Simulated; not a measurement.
Candidate structures of SiC, relaxed level by level: 2H-SiC; 3C-SiC; 6H-SiC (P6₃mc, No. 186, 12 atoms in the cell); SiC (model structure, P6₂22, No. 180, 6 atoms in the cell); SiC (model structure, started from the BN type, Pm-3n, No. 223, 12 atoms in the cell); SiC (model structure, started from the GeS type, Pnma, No. 62, 8 atoms in the cell); SiC (model structure, started from the PtS type, P4₂/mmc, No. 131, 4 atoms in the cell). Levels: LDA (PAW), PBE (PAW), PBEsol (plane waves, PAW), r²SCAN (PAW).

### Question
Rank the structures in energy at 0 K, level by level.

### Answer
Lowest at all four levels: 6H-SiC, with 3C-SiC and 2H-SiC within 10 meV/atom of it, so the order of these three is too close to call. Energies above the lowest of these candidates, meV/atom:

```
structure                                                                                 LDA   PBE  PBEsol  r²SCAN
---------------------------------------------------------------------------------------  ----  ----  ------  ------
6H-SiC (P6₃mc, No. 186, 12 atoms in the cell)                                               0     0       0       0
3C-SiC                                                                                      1     1       1       0
2H-SiC                                                                                      3     4       3       4
SiC (model structure, started from the GeS type, Pnma, No. 62, 8 atoms in the cell)       221   188     212     203
SiC (model structure, started from the BN type, Pm-3n, No. 223, 12 atoms in the cell)     273   224     260     256
SiC (model structure, P6₂22, No. 180, 6 atoms in the cell)                                547   566     532     641
SiC (model structure, started from the PtS type, P4₂/mmc, No. 131, 4 atoms in the cell)  1150  1130    1120    1254
```

Started from a published cell: 6H-SiC. Started from the ideal zincblende and wurtzite prototypes: 3C-SiC; 2H-SiC.

Static-lattice energies; unlike cells have unlike k meshes, which leaves some meV/atom of uncertainty, and other structures than these can lie lower.

Note: the relaxation could not lower the start's symmetry, so the cell can be a saddle point above a distorted one.

A model structure was made by putting elements into a prototype or built by hand; it is no filed structure, need not be a known phase, and can be a saddle point held by its symmetry.
